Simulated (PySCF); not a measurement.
Compound: C3H7NO2.
Bonds: C1–C2, C2–C3, C2–N4, N4–O5 (double), N4–O6. Hydrogens: H7, H8, H9 on C1; H10 on C2; H11, H12, H13 on C3.

Method used: PBE0-D3(BJ)/def2-SVP geometry optimisation, gas phase in PySCF 2.14.0.

(1) What internal coordinates does the optimisation give?

Answers

(1) 
| bond | length (Å) | order |
| --- | --- | --- |
| C1–C2, C2–C3 | 1.517 | single |
| C2–N4 | 1.511 | single |
| N4=O5, N4–O6 | 1.209 | double/single |
| C1–H7 and 5 like bonds | 1.099 | single |
| C2–H10 | 1.097 | single |

Bonds in one row agree within 0.01 Å and their mean is given. Orders are formal, as drawn. A selection of angles:
| angle | degrees |
| --- | --- |
| C2–C1–H7 | 110.2 |
| C2–C1–H8 | 111.3 |
| H7–C1–H8 | 108.8 |
| H8–C1–H9 | 108.2 |
| C1–C2–C3 | 113.6 |
| C1–C2–N4 | 108.4 |
| C1–C2–H10 | 111.2 |
| N4–C2–H10 | 103.6 |
| C2–N4–O5 | 117.4 |
| O5–N4–O6 | 125.8 |

Dihedral angles: C1–C2–N4–O5 -119° (anticlinal).

N4 (nitro nitrogen) is planar (angles 125.8°, 117.4° and 116.8°, sum 360.0°, 0.00 Å off the plane of its three neighbours). Of the pairs four or more bonds apart, O6···H7 is among the closest relative to their van der Waals radii: 2.62 Å, 96 % of the sum of Bondi's values.

Point group: Cs (tolerance 0.08 Å). PBE0-D3(BJ)/def2-SVP frequencies: not computed here. The numbers are those of one conformer.

Cost: the PBE0-D3(BJ)/def2-SVP geometry optimisation behind this (13 atoms in its input) took 23 s of wall time on one thread of Arm Neoverse V1, with a peak memory of 0.51 GiB. The host was shared, so the time is rough.
